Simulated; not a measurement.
**Chalcopyrite AgGaS2: smallest direct gap on the k points sampled by level of theory**

No measured value is used here.

```tsv
level (code)	value (eV)
LDA+SOC	___
BLYP	0.97
PBE	1.00
PBE+SOC	0.99
PBEsol	___
RPBE	1.14
r²SCAN	1.48
r²SCAN+SOC	1.47
B3LYP (VWN-RPA form)	___
HSE06	2.15
HSE06+SOC	2.14
PBE0	___
```

Task: What belongs in the gaps?

Result: 
- LDA+SOC, value (eV): 0.78
- PBEsol, value (eV): 0.89
- B3LYP (VWN-RPA form), value (eV): 2.39
- PBE0, value (eV): 2.80

Computed values are for a static lattice. Levels without +SOC have no spin–orbit coupling; where heavier elements are present it shifts gaps, mostly down, and can invert bands.  Values are at the measured cell (atoms relaxed with PBEsol). Cutoffs and k meshes differ between the levels. The program's density-functional and Hartree–Fock values are scalar-relativistic unless marked +SOC, with PAW data made under PBE.
